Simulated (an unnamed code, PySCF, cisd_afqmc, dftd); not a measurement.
System: C₃H₆O, charge 0, singlet. C3H6O (SMILES C(C)(C)=O).
B3LYP-D3(BJ)/def2-TZVP minimum from the unnamed code:
```
C
O 1 1.2088
C 1 1.5128 2 121.80
H 3 1.0873 1 110.09 2 0.36
H 3 1.0930 4 109.79 1 -121.49
H 3 1.0930 4 109.75 5 -117.13
C 1 1.5128 2 121.80 3 180.00
H 7 1.0873 1 110.09 2 0.36
H 7 1.0930 8 109.79 1 -121.49
H 7 1.0930 8 109.75 9 -117.13
```
Charge 0, spin multiplicity 1.

Property: enthalpy of formation at 298 K (by atomisation, with ideal-gas terms from PySCF's Hessian at B3LYP-D3(BJ)/def2-TZVP and the atoms' measured values of the G2/97 table; no spin-orbit terms), in kcal/mol. UHF or UKS for unpaired electrons; spin-orbit terms are left out. Cores are frozen in correlated methods. Rows without X2C or -DK are non-relativistic. AFQMC is phaseless with a CISD trial state; ± is one standard error, without the phaseless bias. Outlying blocks are dropped, and bars are widened where a walk drifts. Over all cases where full CI ran beside it in this data, AFQMC minus full CI had a median of +0.1 mEh and passed +0.4 mEh in a tenth of the cases. CBS(X,Y): correlation extrapolated as X^-3, Hartree-Fock from the larger set. A bracket is a step between two methods taken in the basis named. Functionals run without relativity, which enters their misses. Double hybrids freeze cores in their MP2 part. '+ core + X2C': CCSD(T) terms for core correlation (cc-pwCVTZ) and scalar relativity (cc-pVTZ-DK). For partners of very few electrons the exact lower level stands in for a higher one.

```json
[
 {"level": "PBE/def2-TZVPD", "program": "unnamed code", "enthalpy of formation at 298 K (kcal/mol)": "-72.0", "difference against the last row": "-18.7"},
 {"level": "B3LYP-D3(BJ)/def2-TZVPD", "program": "unnamed code + dftd3", "enthalpy of formation at 298 K (kcal/mol)": "-52.3", "difference against the last row": "1.0"},
 {"level": "B3LYP/def2-TZVPD", "program": "unnamed code", "enthalpy of formation at 298 K (kcal/mol)": "-46.1", "difference against the last row": "7.2"},
 {"level": "PBE0/def2-TZVPD", "program": "unnamed code", "enthalpy of formation at 298 K (kcal/mol)": "-53.2", "difference against the last row": "0.1"},
 {"level": "r2SCANh/def2-TZVPD", "program": "unnamed code", "enthalpy of formation at 298 K (kcal/mol)": "-46.4", "difference against the last row": "6.9"},
 {"level": "B2GP-PLYP-D4/def2-TZVPD", "program": "unnamed code + dftd4", "enthalpy of formation at 298 K (kcal/mol)": "-39.1", "difference against the last row": "14.2"},
 {"level": "CCSD(T)/cc-pVQZ", "program": "unnamed code", "enthalpy of formation at 298 K (kcal/mol)": "-40.9", "difference against the last row": "12.4"},
 {"level": "CCSDT(Q)/cc-pVDZ", "program": "unnamed code", "enthalpy of formation at 298 K (kcal/mol)": "16.5", "difference against the last row": "69.8"},
 {"level": "AFQMC/CISD/cc-pVTZ", "program": "cisd_afqmc", "enthalpy of formation at 298 K (kcal/mol)": "-28.0 ± 0.3", "difference against the last row": "25.3"},
 {"level": "CCSD(T)/CBS(cc-pVTZ,cc-pVQZ) + [AFQMC/CISD - CCSD(T)]/cc-pVTZ + core + X2C", "program": "unnamed code + cisd_afqmc", "enthalpy of formation at 298 K (kcal/mol)": "-53.0 ± 0.3", "difference against the last row": "0.3"},
 {"level": "CCSD(T)/CBS(cc-pVTZ,cc-pVQZ) + [CCSDT(Q) - CCSD(T)]/cc-pVDZ + core + X2C", "program": "unnamed code", "enthalpy of formation at 298 K (kcal/mol)": "-53.3", "difference against the last row": "0.0"}
]
```
